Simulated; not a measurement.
The cluster C4H⁺, relaxed as a triplet with UKS PBE0-D4/def2-TZVP, starting from the PBE0-D4/def2-TZVP geometry of the charge +1 singlet. Force threshold 0.02 eV/Å.

The structure comes from a short search, and lower isomers may exist.

Start:

```
atom   x (Å)   y (Å)   z (Å)
  C1  -0.768   0.681   1.328
  C2  -0.611   0.622  -0.148
  C3   0.233  -0.284   0.805
  C4   0.324  -0.289  -0.562
  H5   0.822  -0.730  -1.423
```

Question: Estimate the energy that the relaxation releases and the steps that it takes.

Answer: 41.1 kJ/mol, in 6 steps; 7.5 s on 4 threads of Arm Neoverse V1 on a shared host. No frequencies were taken in this run, so the end may be a saddle point.

Question: Does the start keep its bonding and symmetry?

Answer: By distances, no bond broke or formed. The bond that changes most is C1–C2, from 1.49 to 1.37 Å (atoms count from 1). Point group C2v at the start, C2v at the end, both within 0.05 Å.

Question: Predict the relaxed structure.

Answer: 
Cartesian coordinates in Å:
```
C -0.726 0.645 1.257
C -0.622 0.630 -0.111
C 0.208 -0.262 0.827
C 0.323 -0.287 -0.559
H 0.817 -0.726 -1.414
```
Bond lengths: 5 × C–C 1.37 to 1.54 Å; 1 × C–H 1.08 Å.
